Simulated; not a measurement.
Basis-set series for C4H6F2, SMILES `C/C=C(\F)CF`. The species carries charge 0 and has multiplicity 1. The structure was optimised at the PBE0-D4/def2-TZVP level. It is one conformer, not always the lowest.

Cartesian coordinates in Å:
```
C 0.258 -1.926 0.267
C -0.317 -0.553 0.264
C 0.269 0.519 -0.235
F 1.488 0.465 -0.808
C -0.244 1.917 -0.272
F -1.485 2.001 0.305
H 1.241 -1.952 -0.203
H 0.356 -2.303 1.289
H -0.396 -2.622 -0.266
H -1.296 -0.391 0.701
H 0.440 2.582 0.267
H -0.314 2.263 -1.310
```

| functional | basis | functions | energy (Eh) | HOMO (eV) | LUMO (eV) |
| --- | --- | --- | --- | --- | --- |
| PBE0-D4 | def2-TZVPP | 270 | -355.46730 | -7.18 | 0.60 |
| PBE0-D4 | def2-QZVPP | 522 | -355.48605 | -7.21 | 0.53 |
| ωB97M-V | def2-TZVPP | 270 | -355.71701 | -9.42 | 2.73 |
| ωB97M-V | def2-QZVPP | 522 | -355.73494 | -9.45 | 1.96 |

Give the rows for def2-SVP. (Estimate.)

Computed: 
```
functional     basis  functions  energy (Eh)  HOMO (eV)  LUMO (eV)
   PBE0-D4  def2-SVP        114   -355.05219      -7.10       0.75
   ωB97M-V  def2-SVP        114   -355.28778      -9.33       2.94
```

Positive LUMOs are unbound and depend on the basis.

Wall times of runs on this molecule (12 atoms): PBE0-D4/def2-SVP single point, 1.9 s; wB97M-V/def2-SVP single point, 7.5 s; PBE0-D4/def2-QZVPP single point, 14 s; wB97M-V/def2-TZVPP single point, 20 s; wB97M-V/def2-QZVPP single point, 32 s; PBE0-D4/def2-TZVP vibrational analysis, 4.8 min. They ran on 4 threads (processor not recorded). The program was a development build.
